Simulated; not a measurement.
Born–Oppenheimer molecular dynamics of BH6P (8 atoms, charge 0, multiplicity 1). It starts at the highest image of a converged band. Of that band: The profile has 3 maxima (images 2, 5, 7) with wells between them (images 4, 6): this band takes more than one step, which may be the mechanism or a detour left from its start path. A structure lower than the last end lies on the path between it and the top, so the climb from that side starts below the end, which may itself be a saddle point or a shallow side well. A vibrational analysis at the climbing image gives one clearly imaginary mode, 631i cm⁻¹: a first-order saddle point.

Theory: RKS PBE/def2-TZVP.

```json
{"ensemble": "NVE (velocity Verlet)", "time step": "0.5 fs", "steps asked": "200", "starting velocities drawn for": "100 K", "seed": "11421"}
```

First frame:

```xyz
8
Properties=species:S:1:pos:R:3
B -0.071 -0.280 0.189
H 0.124 0.485 1.163
H 0.806 -0.152 -0.612
H -1.249 -0.193 -0.031
P -0.140 -2.358 0.819
H -0.087 -2.602 -0.586
H 1.265 -2.609 0.959
H 0.249 -0.713 1.342
```

**Question.** What does the run give?

**Answer.** The run went to its last step.

```yaml
steps_done: 200
time_covered: 100 fs
mean_temperature_over_the_second_half: 228 K
spread_of_the_potential_energy_over_the_second_half: 2.9 meV per atom
mean_potential_energy_of_the_second_half_above_the_start: -12.4 meV per atom
```

The conserved energy stayed within 0.05 meV per atom of its start (net change 0.0087 meV per atom), so the integration is sound. The kinetic energy rose, since the run started high on the potential surface and went downhill. A run of 0.1 ps of so small a system gives no equilibrium averages. The orbitals stay closed-shell, which can raise the energy where a bond breaks towards radicals; this wasn't checked here.

**Question.** What happens to the structure?

**Answer.** Between its relaxed ends the band would form B1–P5, H2–H8 and break B1–H2, P5–H8. These pairs go: B1–P5 2.17 → 1.99 Å, H2–H8 1.22 → 0.82 Å, B1–H2 1.25 → 1.49 Å, P5–H8 1.77 → 2.66 Å. In the last frame they stand as after the step (other bonds may differ from the relaxed reactants and products). These pairs come and go: their bonding changes 10 times, last at 96 of 100 fs, so the outcome isn't settled. It ends as one piece, BH6P. Pairs count as bonded within 1.25 times the sum of covalent radii (0.12 Å more for H–H). Another seed would give other details.

**Question.** How do temperature and energy run in time?

**Answer.** 
| time (fs) | T (K) | potential energy less start (eV) | conserved less start (meV/atom) |
| --- | --- | --- | --- |
| 0 | 100 | 0.000 | 0.00 |
| 3 | 78 | 0.017 | 0.03 |
| 6 | 104 | -0.003 | 0.01 |
| 9 | 133 | -0.025 | 0.02 |
| 12 | 198 | -0.076 | 0.02 |
| 15 | 295 | -0.152 | 0.00 |
| 18 | 323 | -0.173 | 0.00 |
| 21 | 281 | -0.140 | 0.00 |
| 24 | 200 | -0.077 | 0.01 |
| 27 | 136 | -0.028 | 0.02 |
| 30 | 118 | -0.014 | 0.02 |
| 33 | 157 | -0.044 | 0.01 |
| 36 | 219 | -0.092 | 0.00 |
| 39 | 263 | -0.127 | 0.00 |
| 42 | 288 | -0.146 | -0.01 |
| 45 | 269 | -0.131 | 0.00 |
| 48 | 244 | -0.112 | -0.03 |
| 51 | 165 | -0.050 | 0.04 |
| 54 | 258 | -0.123 | -0.03 |
| 57 | 258 | -0.123 | -0.01 |
| 60 | 225 | -0.097 | -0.01 |
| 63 | 216 | -0.090 | 0.02 |
| 66 | 259 | -0.123 | -0.04 |
| 69 | 222 | -0.094 | 0.02 |
| 72 | 204 | -0.081 | 0.01 |
| 75 | 220 | -0.093 | -0.01 |
| 78 | 230 | -0.101 | 0.01 |
| 81 | 212 | -0.086 | 0.01 |
| 84 | 249 | -0.116 | -0.01 |
| 87 | 246 | -0.114 | -0.02 |
| 90 | 167 | -0.052 | 0.02 |
| 93 | 204 | -0.081 | 0.01 |
| 96 | 272 | -0.134 | -0.02 |
| 99 | 253 | -0.118 | 0.01 |

The run took 3.6 min on 2 threads of Arm Neoverse V1, on a shared host, peak memory 0.15 GiB.
